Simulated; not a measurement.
**Reading a saddle point**

A first-order saddle point of C₂H₅F, closed shell, PBE0-D4/def2-TZVP, with one imaginary mode of 1749i cm⁻¹:

F1  (-1.300, -1.039, 0.509)
C2  (0.185, -0.445, -0.507)
H3  (0.776, -1.323, -0.279)
H4  (-0.360, -0.471, -1.442)
C5  (0.325, 0.736, 0.222)
H6  (1.111, 0.805, 0.964)
H7  (-0.034, 1.663, -0.208)
H8  (-0.703, 0.075, 0.742)
(Å)

Program: an electronic-structure code. Basis: def2-TZVPP and def2-QZVPP. Cores are frozen in the correlated methods. Extrapolation: Hartree–Fock as exp(−7.88 √X), correlation as X^−2.97.

Which contacts change along the imaginary mode, and what lies on either side? (Judge from chemistry; the calculation decides.)

Computed: The step is C₂H₅F (CCF) → C₂H₄ (C=C) + HF, with the molecules in contact on both sides. Shortening one way: F1–H8; lengthening the same way: F1–C2, C5–H8.
| pair | one side (Å) | saddle (Å) | other side (Å) |
| --- | --- | --- | --- |
| F1–H8 | 2.65 | 1.28 | 0.93 |
| F1–C2 | 1.39 | 1.89 | 3.10 |
| C5–H8 | 1.09 | 1.33 | 2.20 |

Which side is lower, and how far does the saddle lie above each? (Judge from chemistry; the value comes from the calculation.)

Computed: The side with F1–C2, C5–H8 short is lower by 10.95 kcal/mol; the saddle lies 63.01 kcal/mol above it and 52.07 kcal/mol above the other (CCSD(T) at an estimated basis limit (MP2 extrapolated from triple and quadruple zeta, plus CCSD(T) − MP2 in triple zeta); electronic energies).

No T1 diagnostic of these runs exceeds 0.021.

For scale, one of the runs: CCSD(T)/def2-TZVPP, 163 basis functions, launched by `dft run in.yaml --threads 2 --pin off --events-out ev --progress --plain --max-ram 4352MiB`. Hardware: 2 CPU threads of an Intel Xeon 6975P-C, shared host. Wall time 9.5 s; peak host memory 1.4 GiB.
